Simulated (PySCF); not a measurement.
Bonding in ethyl vinyl ether

Compound: ethyl vinyl ether, C₄H₈O.
Atom-mapped SMILES: `[CH2:1]=[CH:2][O:3][CH2:4][CH3:5]` (hydrogens: H6, H7 on C1; H8 on C2; H9, H10 on C4; H11, H12, H13 on C5)

Cartesian coordinates in Å at the PBE0-D3(BJ)/def2-SVP level; atoms count from 1:
```xyz
13
C4H8O angstrom
C      2.1956    0.0099   -0.4129
C      1.4402    0.7053    0.4458
O      0.1145    0.6344    0.6312
C     -0.6121   -0.2740   -0.1637
C     -2.0689   -0.1799    0.2147
H      1.7943   -0.7364   -1.0998
H      3.2702    0.1930   -0.4337
H      1.8783    1.4473    1.1209
H     -0.4614   -0.0334   -1.2333
H     -0.2246   -1.2984   -0.0048
H     -2.6664   -0.8819   -0.3849
H     -2.2098   -0.4232    1.2780
H     -2.4500    0.8373    0.0424
```

Bond orders from the PBE0/pcSseg-1 density (PySCF). One conformer (not necessarily the lowest) at the PBE0-D3(BJ)/def2-SVP geometry, without solvent, vibrations or thermal averaging.

(1) How far do the computed orders between heavy atoms stray from the drawn ones?

(2) Give the Mayer order of every bond between heavy atoms, beside its length.

Results:

(1) The largest departure is 0.131, at C1–C2 (drawn double, 1.869). Drawn single, order below 0.88: O3–C4 (0.878).

(2) 
| bond | drawn as | length (Å) | Mayer order |
| --- | --- | --- | --- |
| C1–C2 | double | 1.339 | 1.869 |
| C2–O3 | single | 1.340 | 1.078 |
| O3–C4 | single | 1.409 | 0.878 |
| C4–C5 | single | 1.508 | 1.071 |

Bonds between the same two heavy elements. C–C: lowest C4–C5 (1.071, 1.508 Å), highest C1–C2 (1.869, 1.339 Å). C–O: lowest O3–C4 (0.878, 1.409 Å), highest C2–O3 (1.078, 1.340 Å).

Q: And the bonds to hydrogen?

A: C–H: 0.94 to 0.97 (8 bonds).

Q: Sum the orders of all bonds at each heavy atom with more than one neighbour and set the sums beside the valence in the SMILES.

A: C1 3.768 (drawn 4), C2 3.916 (drawn 4), O3 1.956 (drawn 2), C4 3.821 (drawn 4), C5 3.955 (drawn 4). Orders between atoms that aren't bonded are not in these sums.

For a closed shell the Mayer order of atoms A and B is Σ (PS)μν (PS)νμ over the basis functions μ on A and ν on B, with P the density and S the overlap matrix.

The run behind these numbers computed NMR shieldings as well. The run took about 7 s of CPU time (one thread, shared machine).
